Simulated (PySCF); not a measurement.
**Solvent effects on NMR parameters**

Bonds (- single, = double, # triple, : aromatic): C1=C2 1.341 Å, C2-C3 1.453 Å, C3=C4 1.346 Å, C4-C5 1.491 Å. C1 carries H6, H7; C2 carries H8; C3 carries H9; C4 carries H10; C5 carries H11, H12, H13. Stereochemistry as in C=C/C=C\C. H6 is cis to C3; H7 is trans to C3.

GIAO PBE0/pcSseg-1 in PySCF on one PBE0-D3(BJ)/def2-SVP conformer, non-relativistic, equivalent nuclei averaged. Solvents enter as an IEF-PCM continuum (chloroform with ε = 4.7, dichloromethane with ε = 8.9) around the gas-phase geometry. Shifts are referred to TMS computed in the same medium.

Gas phase, δ in ppm: C2 139.2, C3 137.6, C4 136.0, C1 124.2, C5 16.1, H8 6.85, H9 6.09, H10 5.60, H6 5.39, H7 5.36, H11/H12/H13 1.87. Dipole moment 0.59 D.

(1) How does each δ change in the continuum?

(2) Which nuclei move most (in ppm), and what does the model miss?

## Answers

(1) 
| atoms | environment | Δδ, chloroform | Δδ, dichloromethane |
| --- | --- | --- | --- |
| C2 | alkene CH | +1.4 | +1.6 |
| C3 | alkene CH | -0.1 | -0.1 |
| C4 | alkene CH | +3.0 | +3.6 |
| C1 | terminal =CH2 carbon | +0.8 | +1.1 |
| C5 | allylic methyl carbon | +0.3 | +0.4 |
| H8 | hydrogen on an alkene CH | +0.14 | +0.17 |
| H9 | hydrogen on an alkene CH | +0.07 | +0.09 |
| H10 | hydrogen on an alkene CH | +0.18 | +0.22 |
| H6 | hydrogen on a terminal =CH2 carbon | +0.10 | +0.12 |
| H7 | hydrogen on a terminal =CH2 carbon | +0.10 | +0.12 |
| H11/H12/H13 | hydrogen on an allylic methyl carbon | +0.06 | +0.07 |

Changes are relative to the gas phase. The dipole moment becomes 0.76 D in chloroform, 0.79 D in dichloromethane.

(2) C4 (alkene CH, +3.6 ppm) in dichloromethane. A continuum only polarises the solute; specific hydrogen bonds, the anisotropy of aromatic solvents and changes of geometry or conformer are outside it.

Cost: 3 timed runs behind this (PBE0/pcSseg-1 NMR shielding; inputs of 13 atoms) took 6.5 to 8.6 s of wall time each, on one thread of Arm Neoverse V1 (where recorded). Some hosts were shared with other jobs, which can slow a run.
